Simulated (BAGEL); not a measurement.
# PH2F (SMILES FP) at B3LYP/cc-pVTZ (density fitting with qzvpp-jkfit)

What is the energy change on altering one bond length of PH2F at B3LYP/cc-pVTZ (density fitting with qzvpp-jkfit)? 

Program for the calculation: BAGEL 1.2.2.

2 further runs of the same task are left out: 2 set aside as unsound or not needed. Runs told in other sessions of the task aren't counted.

## (1) Starting point

PH2F: 4 atoms, total charge 0, spin state singlet. SMILES: `FP`. The shape is that of a GFN2-xTB optimisation.

Bond lengths: F1–P2 1.632 Å, P2–H3 1.406 Å, P2–H4 1.406 Å. Angles: F1–P2–H3 93.5°, F1–P2–H4 93.5°, H3–P2–H4 91.6°.

## (2) A single-point energy at B3LYP/cc-pVTZ (density fitting with qzvpp-jkfit)

dft.json reads:

```json
{ "bagel" : [

{
  "title" : "molecule",
  "basis" : "cc-pvtz.json",
  "df_basis" : "qzvpp-jkfit",
  "angstrom" : true,
  "geometry" : [
    { "atom" : "F", "xyz" : [       1.160540,       0.668850,      -0.222660 ] },
    { "atom" : "P", "xyz" : [      -0.072030,      -0.369080,      -0.479670 ] },
    { "atom" : "H", "xyz" : [      -1.053910,       0.574260,      -0.129560 ] },
    { "atom" : "H", "xyz" : [      -0.034600,      -0.874030,       0.831900 ] }
  ]
},

{ "title" : "ks", "xc_func" : "b3lyp" },

{ "title" : "print", "file" : "orbitals.molden", "orbitals" : true }

]}
```

The basis set cc-pVTZ is read from a file made from the Basis Set Exchange's data (not shown).

Run with:

```
$ BAGEL_NUM_THREADS=1 BAGEL dft.json > dft.out
```

Standard output:

```text
* using 1 threads per process

  ===============================================================
  ===============================================================

  *** Geometry ***

  { "atom" : "F", "xyz" : [      2.193103,      1.263943,     -0.420766 ] },
  { "atom" : "P", "xyz" : [     -0.136117,     -0.697460,     -0.906445 ] },
  { "atom" : "H", "xyz" : [     -1.991601,      1.085194,     -0.244833 ] },
  { "atom" : "H", "xyz" : [     -0.065385,     -1.651677,      1.572063 ] },

  Number of auxiliary basis functions:      241

  Since a DF basis is specified, we compute 2- and 3-index integrals:
    o Being stored without compression. Storage requirement is 0.016 GB

  Number of basis functions:       92
  Number of electrons      :       26

    * METHOD: MOLECULE                             0.08

  *** Kohn-Sham DFT ***

    * Removing 5040 points whose weight is below 1.00e-10
    * Grid points: 54584

  === Nuclear Repulsion ===
    59.6290175423

       - DIIS with orbital gradients will be used.

  === KS iteration (b3lyp / cc-pvtz.json) ===
      0       -413.80459915          0.13026595           0.16
      1       -413.24025422          0.14374175           0.16
      2       -416.61041900          0.24191566           0.16
      3       -434.39344055          0.13252425           0.16
      4       -439.68063978          0.07606865           0.16
      5       -442.13382486          0.03000454           0.16
      6       -442.12039309          0.02720532           0.16
      7       -442.46016657          0.00649707           0.16
      8       -442.47561450          0.00062268           0.16
      9       -442.47577269          0.00015145           0.16
     10       -442.47578047          0.00002278           0.16
     11       -442.47578063          0.00000351           0.16
     12       -442.47578063          0.00000045           0.16
     13       -442.47578063          0.00000006           0.16
     14       -442.47578063          0.00000008           0.16
     15       -442.47578063          0.00000001           0.16
     16       -442.47578063          0.00000000           0.16
    * SCF iteration converged.

    * Permanent dipole moment:
           (    0.504645,     0.274633,    -0.121202) a.u.

    * METHOD: KS                                   2.97

    * METHOD: PRINT                                0.02

  ===============================================================
```

It took 3.3 s on 1 thread of Arm Neoverse V1, shared host; peak memory 0.25 GiB.

## (3) The distorted shape at the same level

input.json reads:

```json
{ "bagel" : [

{
  "title" : "molecule",
  "basis" : "cc-pvtz.json",
  "df_basis" : "qzvpp-jkfit",
  "angstrom" : true,
  "geometry" : [
    { "atom" : "F", "xyz" : [       1.149311,       0.820340,      -0.616143 ] },
    { "atom" : "P", "xyz" : [      -0.083259,      -0.217590,      -0.873153 ] },
    { "atom" : "H", "xyz" : [      -1.065139,       0.725750,      -0.523043 ] },
    { "atom" : "H", "xyz" : [      -0.034600,      -0.874030,       0.831900 ] }
  ]
},

{
  "title" : "ks",
  "xc_func" : "b3lyp",
  "charge" : 0
},

{
  "title" : "print",
  "file" : "orbitals.molden",
  "orbitals" : true
}

]}
```

The basis set cc-pVTZ is read from a file made from the Basis Set Exchange's data (not shown).

Run with:

```
$ BAGEL_NUM_THREADS=1 BAGEL input.json > input.out
```

Standard output:

```text
* using 1 threads per process

  ===============================================================
  ===============================================================

  *** Geometry ***

  { "atom" : "F", "xyz" : [      2.171883,      1.550218,     -1.164342 ] },
  { "atom" : "P", "xyz" : [     -0.157337,     -0.411186,     -1.650020 ] },
  { "atom" : "H", "xyz" : [     -2.012821,      1.371469,     -0.988408 ] },
  { "atom" : "H", "xyz" : [     -0.065385,     -1.651677,      1.572063 ] },

  Number of auxiliary basis functions:      241

  Since a DF basis is specified, we compute 2- and 3-index integrals:
    o Being stored without compression. Storage requirement is 0.016 GB

  Number of basis functions:       92
  Number of electrons      :       26

    * METHOD: MOLECULE                             0.08

  *** Kohn-Sham DFT ***

    * Removing 4661 points whose weight is below 1.00e-10
    * Grid points: 54963

  === Nuclear Repulsion ===
    58.0301776212

       - DIIS with orbital gradients will be used.

  === KS iteration (b3lyp / cc-pvtz.json) ===
      0       -413.95496103          0.12730598           0.17
      1       -412.63075208          0.13707153           0.16
      2       -416.94481018          0.23528913           0.16
      3       -433.85676156          0.12715469           0.16
      4       -439.52153924          0.07353298           0.16
      5       -441.97304995          0.03279819           0.16
      6       -442.08255339          0.02725987           0.16
      7       -442.41192915          0.00899313           0.16
      8       -442.44412920          0.00062890           0.16
      9       -442.44424617          0.00027007           0.16
     10       -442.44427162          0.00002405           0.16
     11       -442.44427177          0.00000430           0.16
     12       -442.44427177          0.00000185           0.16
     13       -442.44427177          0.00000071           0.17
     14       -442.44427177          0.00000034           0.17
     15       -442.44427177          0.00000015           0.17
     16       -442.44427177          0.00000001           0.17
     17       -442.44427177          0.00000000           0.17
    * SCF iteration converged.

    * Permanent dipole moment:
           (    0.501844,     0.141014,     0.123587) a.u.

    * METHOD: KS                                   3.24

    * METHOD: PRINT                                0.02

  ===============================================================
```

It took 3.6 s on 1 thread of Arm Neoverse V1, shared host; peak memory 0.25 GiB.

## (4) Outcome

At B3LYP/cc-pVTZ (density fitting with qzvpp-jkfit):

| quantity | value |
| --- | --- |
| first shape: total energy | -442.47578 Eh |
| first shape: dipole moment | 1.49 D |
| first shape: HOMO energy | -7.75 eV |
| first shape: LUMO energy | -1.01 eV |
| first shape: HOMO–LUMO gap | 6.73 eV |
| distorted shape: total energy | -442.44427 Eh |
| distorted shape: dipole moment | 1.36 D |
| distorted shape: HOMO energy | -7.80 eV |
| distorted shape: LUMO energy | -1.49 eV |
| distorted shape: HOMO–LUMO gap | 6.31 eV |
| energy change with the P2–H4 bond stretched from 1.406 to 1.828 Å | 0.857 eV |

In words: With the P2–H4 bond stretched from 1.406 to 1.828 Å the energy rises by 0.86 eV (19.8 kcal/mol). The first shape isn't relaxed at this level, so the change isn't measured from a minimum.
